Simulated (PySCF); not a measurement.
# Frontier levels across methods

Compound: C5H6O.
Geometry (PBE0-D3(BJ)/def2-SVP, Å), atoms numbered from 1 in this order:
```xyz
12
C5H6O angstrom
C      1.8638    0.1838    0.3687
C      0.4163    0.0502    0.0847
C     -0.3890   -1.0158   -0.2014
C     -1.7085   -0.4898   -0.3784
C     -1.5997    0.8536   -0.1879
O     -0.3216    1.1852    0.0944
H      2.0385    0.6210    1.3648
H      2.3591    0.8358   -0.3688
H      2.3446   -0.8023    0.3348
H     -0.0744   -2.0545   -0.2760
H     -2.6158   -1.0400   -0.6179
H     -2.3133    1.6728   -0.2171
```

Basis pcSseg-2 throughout (PySCF), one geometry. Geometry: PBE0-D3(BJ)/def2-SVP; no solvent, vibrations or thermal averaging.

How do the orbital energies, the gap and the dipole change with the method?

| method | kind | HOMO (eV) | LUMO (eV) | gap (eV) | μ (D) | SCF cycles |
| --- | --- | --- | --- | --- | --- | --- |
| BLYP | GGA | -5.15 | -0.49 | 4.66 | 0.57 | 16 |
| B97-D | GGA | -5.22 | -0.52 | 4.70 | 0.57 | 16 |
| OPBE | GGA | -5.24 | -0.49 | 4.76 | 0.56 | 17 |
| KT2 | GGA | -5.27 | -0.57 | 4.70 | 0.58 | 16 |
| KT3 | GGA | -5.27 | -0.57 | 4.70 | 0.57 | 16 |
| PBE | GGA | -5.30 | -0.60 | 4.70 | 0.57 | 16 |
| BP86 | GGA | -5.38 | -0.67 | 4.71 | 0.57 | 16 |
| LDA | LDA | -5.48 | -0.80 | 4.68 | 0.62 | 15 |
| B3LYP | global hybrid | -6.11 | 0.11 | 6.22 | 0.60 | 14 |
| PBE0 | global hybrid | -6.30 | 0.35 | 6.65 | 0.60 | 14 |
| mPW1PW91 | global hybrid | -6.32 | 0.34 | 6.65 | 0.60 | 14 |
| HF | Hartree–Fock | -8.31 | 2.73 | 11.04 | 0.66 | 11 |

The HOMO spans 3.16 eV, from BLYP down to HF, and the gap runs from 4.66 eV (BLYP) to 11.04 eV (HF). Over the methods BLYP (0 %), B97-D (0 %), OPBE (0 %), KT2 (0 %), KT3 (0 %), PBE (0 %), BP86 (0 %), LDA (0 %), B3LYP (20 %), PBE0 (25 %), mPW1PW91 (25 %), HF (100 %), a straight line through the gap against the share of exact exchange rises by 0.64 eV for each 10 % (correlation coefficient 0.997). The dipole ranges from 0.56 D (OPBE) to 0.66 D (HF). This basis has no diffuse functions.

The vertical ΔSCF ionisation energy at PBE0/def2-SVPD is 8.39 eV; −ε(HOMO) comes closest to it with HF (8.31 eV).

Time and hardware: 12 timed runs behind this (inputs of 12 atoms) needed 19 to 55 s of wall time each (median 43 s), on one thread of Arm Neoverse V1 (where recorded). Among them: HF/pcSseg-2 NMR shielding, 19 s; B3LYP/pcSseg-2 NMR shielding, 29 s; TDDFT PBE0/def2-SVPD, 32 s; LDA/pcSseg-2 NMR shielding, 44 s; BLYP/pcSseg-2 NMR shielding, 53 s; OPBE/pcSseg-2 NMR shielding, 55 s. The times give a sense of scale, and aren't a controlled comparison. Some hosts were shared with other jobs.
